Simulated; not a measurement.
Related cells compared by their lattice constants.

Cell A: AlN (wurtzite, P6₃mc), 4 atoms in the cell, k-point mesh 12×12×8 on the run's own vectors.
```
AlN
1.0
    3.13023     0.00000     0.00000
   -1.56511     2.71086     0.00000
    0.00000     0.00000     5.01796
Al N
2 2
Direct
  0.33333   0.66667   0.00022
  0.66667   0.33333   0.50022
  0.33333   0.66667   0.38178
  0.66667   0.33333   0.88178
```

Cell B: Al3InN4 (P1), 32 atoms in the cell; this is a structure built by hand that this text hasn't matched to a measured one, k-point mesh 6×6×4 on the run's own vectors.
```xyz
32
Lattice="6.4708 -0.0089 0.0010 -3.2431 5.6171 -0.0009 0.0015 -0.0007 10.4622" Properties=species:S:1:pos:R:3 pbc="T T T"
In     4.8070     0.9618     0.1227
Al     0.0078     1.8864     2.7343
N      4.8473     0.9334     2.2809
N      0.0142     1.8750     4.6465
Al     4.8352     0.9261     5.1442
In    -0.0056     1.8832     7.7748
N      4.7150     0.9812     7.0336
N     -0.0040     2.0314     9.9058
In     1.6482     0.9211     0.0540
Al     3.2274     1.8872     2.7355
N      1.6236     0.9346     2.2236
N      3.2197     1.8860     4.6234
Al     1.6364     0.9097     5.1957
Al     3.2391     1.8814     7.7280
N      1.7401     0.8405     7.1319
N      3.2320     2.0358     9.6439
Al    -0.0259     3.7509     0.1026
Al     1.6228     4.6473     2.6727
N     -0.0171     3.7444     2.0597
N      1.6273     4.6487     4.5977
Al    -0.0192     3.7571     5.1624
In     1.6127     4.6585     7.8471
N     -0.1349     3.8360     7.0273
N      1.6097     4.5345    10.0137
Al     3.2514     3.7201     0.0277
Al    -1.6295     4.6653     2.6770
N      3.2480     3.7181     2.0056
N     -1.6340     4.6705     4.5750
Al     3.2497     3.7329     5.2013
Al    -1.6176     4.6523     7.7842
N      3.3538     3.6810     7.1044
N     -1.6133     4.5291     9.7674
```

Cell C: ScAl3N4 (P1), 32 atoms in the cell; this is a structure built by hand that this text hasn't matched to a measured one, k-point mesh 6×6×4 on the run's own vectors.
```yaml
crystal:
  lattice:
    - [6.46167, -0.01253, -0.00160]
    - [-3.24169, 5.60947, 0.00454]
    - [-0.00247, 0.00668, 10.21541]
  atoms:
    - { symbol: Sc, position: [0.83320, 0.17278, 0.00582] }
    - { symbol: Al, position: [0.16912, 0.33458, 0.25922] }
    - { symbol: N, position: [0.83400, 0.16818, 0.21165] }
    - { symbol: N, position: [0.16937, 0.33354, 0.44838] }
    - { symbol: Al, position: [0.82956, 0.16626, 0.49368] }
    - { symbol: Sc, position: [0.16645, 0.33742, 0.73803] }
    - { symbol: N, position: [0.81978, 0.17222, 0.68035] }
    - { symbol: N, position: [0.17518, 0.35302, 0.94238] }
    - { symbol: Sc, position: [0.33482, 0.16797, 0.99859] }
    - { symbol: Al, position: [0.66675, 0.33582, 0.25788] }
    - { symbol: N, position: [0.33404, 0.16770, 0.20546] }
    - { symbol: N, position: [0.66615, 0.33549, 0.44313] }
    - { symbol: Al, position: [0.33515, 0.16182, 0.49840] }
    - { symbol: Al, position: [0.66907, 0.33566, 0.74227] }
    - { symbol: N, position: [0.34130, 0.15337, 0.68754] }
    - { symbol: N, position: [0.67680, 0.35409, 0.92997] }
    - { symbol: Al, position: [0.33158, 0.66640, 0.00588] }
    - { symbol: Al, position: [0.66679, 0.83034, 0.25344] }
    - { symbol: N, position: [0.33186, 0.66627, 0.19722] }
    - { symbol: N, position: [0.66722, 0.82957, 0.44291] }
    - { symbol: Al, position: [0.33245, 0.67040, 0.49472] }
    - { symbol: Sc, position: [0.66442, 0.83019, 0.74510] }
    - { symbol: N, position: [0.32554, 0.68014, 0.67807] }
    - { symbol: N, position: [0.65842, 0.81817, 0.95223] }
    - { symbol: Al, position: [0.83342, 0.66477, 0.00125] }
    - { symbol: Al, position: [0.16554, 0.83240, 0.25305] }
    - { symbol: N, position: [0.83385, 0.66453, 0.19313] }
    - { symbol: N, position: [0.16534, 0.83254, 0.43905] }
    - { symbol: Al, position: [0.83640, 0.66488, 0.49797] }
    - { symbol: Al, position: [0.16500, 0.82789, 0.74632] }
    - { symbol: N, position: [0.84395, 0.65829, 0.68340] }
    - { symbol: N, position: [0.15749, 0.81329, 0.93752] }
```

Computed with an electronic-structure code (plane waves, PAW), the program's default PAW set. Each column's cells are at rest at that level. Cells are local rest points, mostly with their start's symmetry. Larger cells are relaxed from a start prepared with the learned potential CHGNet, on a coarser mesh till forces fall under 0.03 eV/Å, which some starts already meet. The meshes named are those of the closing points. Distinct lengths of the conventional cell, which for P1 is the reduced cell, so that its vectors can differ from those printed above; for sheets those of the run's cell.

Values (Å):

```csv
cell,PBE,r2SCAN (own geometry)
A,"3.130, 5.018","3.107, 4.979"
B,"6.471, 10.462","6.420, 10.376"
C,"6.457, 6.462, 10.215","6.415, 6.420, 10.145"
```

B and C are 2×2×2 supercells of wurtzite with some Al replaced by In or Sc, so their lengths are to be halved before they are compared with A's. Even then both are longer than A's in each direction, with either functional.

The program is a quantum-chemistry and plane-wave code.
